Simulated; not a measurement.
# H4OSi: composite energy at a relaxed geometry, by script

Wanted for H4OSi: a composite energy at a relaxed geometry. SMILES: O[SiH3].

Program: an electronic-structure code through its Python package. The levels of theory stand in the script. These are calculated values, not measurements.

### 1 The system

Bond lengths: O1–Si2 1.625 Å, O1–H3 0.952 Å, Si2–H4 1.464 Å, Si2–H5 1.454 Å, Si2–H6 1.464 Å. Angles: O1–Si2–H4 110.3°, O1–Si2–H5 101.6°, O1–Si2–H6 110.3°, H4–Si2–H5 112.8°, H4–Si2–H6 108.8°, H5–Si2–H6 112.9°, Si2–O1–H3 122.3°.

The script holds or builds the structure itself.

### 2 The code

Input file composite_h4osi.py:

```python
# -*- coding: utf-8 -*-
'''A composite energy for H4OSi: DFT geometry, MP2 basis limit, coupled-cluster correction.'''

import itertools

import dft as az
from ase import Atoms
from ase.data import atomic_numbers, covalent_radii
import numpy as np

atoms = Atoms(['O', 'Si', 'H', 'H', 'H', 'H'], positions=[
    (0.60987, -0.98223, 0.39855),
    (-0.0571, 0.37443, -0.19755),
    (0.10661, -1.62242, 0.89184),
    (-1.13174, 0.04363, -1.13493),
    (1.08415, 1.00003, -0.84517),
    (-0.61179, 1.18655, 0.88727),
])
system = az.Crystal.molecule_from_ase(atoms)

base = system.calculation()
base = base.basis(gaussian='def2-SVP').functional('B3LYP')
base = base.accuracy('medium')
symbols = [site.symbol for site in system.cartesian_sites]
start = np.array([site.position_ang for site in system.cartesian_sites], dtype=float)
data = base.relax(force_tolerance=0.01, max_steps=100).run().report
end = np.array(data['positions_ang'])
# pairs closer than 1.2 times the sum of covalent radii, before or after
radius = [covalent_radii[atomic_numbers[s]] for s in symbols]
span = lambda where, i, j: np.linalg.norm(where[i] - where[j])
bonded = [(i, j) for i, j in itertools.combinations(range(len(symbols)), 2) if min(span(start, i, j), span(end, i, j)) < 1.2 * (radius[i] + radius[j])]
print('pair        before    after (A)')
for i, j in bonded:
    print(f'{symbols[i]}{i}-{symbols[j]}{j}'.ljust(10), f'{span(start, i, j):8.4f} {span(end, i, j):8.4f}')

minimum = az.Crystal.molecule()
for symbol, place in zip(symbols, end):
    minimum = minimum.atom(symbol, place.tolist())
at_minimum = minimum.calculation()
# MP2 extrapolated to the basis limit, plus the small-basis difference CCSD(T) - MP2
level = lambda method, basis: at_minimum.basis(gaussian=basis).correlation(method).run().report
small, large, cluster = level('mp2', 'cc-pVDZ'), level('mp2', 'cc-pVTZ'), level('ccsd_t', 'cc-pVDZ')
corr = lambda each: (each['free_energy_ev'] - each['reference_energy_ev']) / 27.211386246
mp2_limit = (27 * corr(large) - 8 * corr(small)) / 19
pieces = {'HF / cc-pVTZ': large['reference_energy_ev'] / 27.211386246, 'MP2 correlation, DZ-TZ limit': mp2_limit, 'CCSD(T) - MP2 / cc-pVDZ': corr(cluster) - corr(small)}
for name, value in pieces.items():
    print(f'{name:32s} {value:14.6f} Ha')
print(f'{"sum":32s} {sum(pieces.values()):14.6f} Ha')
print('T1 diagnostic', round(cluster['correlation']['coupled_cluster']['t1_diagnostic'], 4))
```

### 3 The calls as engine input

The engine receives this input (first run):

```yaml
crystal:
  periodic: [false, false, false]
  atoms:
    - { symbol: O, position_ang: [0.60987, -0.98223, 0.39855] }
    - { symbol: Si, position_ang: [-0.0571, 0.37443, -0.19755] }
    - { symbol: H, position_ang: [0.10661, -1.62242, 0.89184] }
    - { symbol: H, position_ang: [-1.13174, 0.04363, -1.13493] }
    - { symbol: H, position_ang: [1.08415, 1.00003, -0.84517] }
    - { symbol: H, position_ang: [-0.61179, 1.18655, 0.88727] }
accuracy: medium
basis:
  gaussian:
    orbitals: def2-SVP
hamiltonian:
  xc: b3lyp
relax:
  f_tol: 0.01
  max_steps: 100
```

### 4 The run

Launch:

```sh
$ python composite_h4osi.py
```

Standard output:

```text
pair        before    after (A)
O0-Si1       1.6250   1.6698
O0-H2        0.9521   0.9642
Si1-H3       1.4639   1.4956
Si1-H4       1.4537   1.4852
Si1-H5       1.4643   1.4956
HF / cc-pVTZ                        -366.205487 Ha
MP2 correlation, DZ-TZ limit          -0.411457 Ha
CCSD(T) - MP2 / cc-pVDZ               -0.034353 Ha
sum                                 -366.651297 Ha
T1 diagnostic 0.011
```

Run time: 7.4 s. Hardware: 1 thread of Arm Neoverse V2, shared host; peak memory 0.23 GiB.

### 5 The relaxation of run 0, step by step

The steps of the relaxation:

```
step  E - E(step 1) (eV)  largest force component (eV/Å)
   1              0.0000                          1.0586
   2             -0.0901                          0.5010
   3             -0.0987                          0.2359
   4             -0.1026                          0.1871
   5             -0.1037                          0.0347
   6             -0.1038                          0.0022
```

Step 1 is the start.

Before: Bond lengths: O1–Si2 1.625 Å, O1–H3 0.952 Å, Si2–H4 1.464 Å, Si2–H5 1.454 Å, Si2–H6 1.464 Å. Angles: O1–Si2–H4 110.3°, O1–Si2–H5 101.6°, O1–Si2–H6 110.3°, H4–Si2–H5 112.8°, H4–Si2–H6 108.8°, H5–Si2–H6 112.9°, Si2–O1–H3 122.3°.

After: Bond lengths: O1–Si2 1.670 Å, O1–H3 0.964 Å, Si2–H4 1.496 Å, Si2–H5 1.485 Å, Si2–H6 1.496 Å. Angles: O1–Si2–H4 112.0°, O1–Si2–H5 106.2°, O1–Si2–H6 112.0°, H4–Si2–H5 109.5°, H4–Si2–H6 107.7°, H5–Si2–H6 109.5°, Si2–O1–H3 117.4°.

Run 0 is this relaxation; the runs after it count from 1.

### 6 The engine's runs

The 3 runs, in the order started:

| run | basis | method | energy (eV) | iterations in all | CPU time (s) |
| --- | --- | --- | --- | --- | --- |
| 1 | cc-pVDZ | mp2 | -9971.5945 | 11 | 0.2 |
| 2 | cc-pVTZ | mp2 | -9975.2325 | 12 | 0.71 |
| 3 | cc-pVDZ | ccsd_t | -9972.5293 | 16 | 0.48 |

### 7 What came out

| quantity | value |
| --- | --- |
| T1 diagnostic | 0.011 |
| composite energy | -366.651297 Ha |
| runs compared | 3 |

What this shows: All 3 runs converged (11 to 16 cycles). A T1 diagnostic under about 0.02 supports a single-reference treatment, as here. Run 0: The relaxation took 5 moves; the largest shift is 0.087 Å, of atom 5 (H). Caveats:
- The sum leaves out core correlation, relativity, the Hartree-Fock basis error and zero-point energy; a DZ-TZ extrapolation is rough.
- b3lyp holds the VWN-RPA fit, as in Gaussian; the form of ORCA and Turbomole is b3lyp5.
- Inner cores stay frozen, so this is valence correlation.
- For Al to Cl the sets with a tight d function, cc-pV(X+d)Z, are usual.
- An extrapolation from small basis sets is rough.
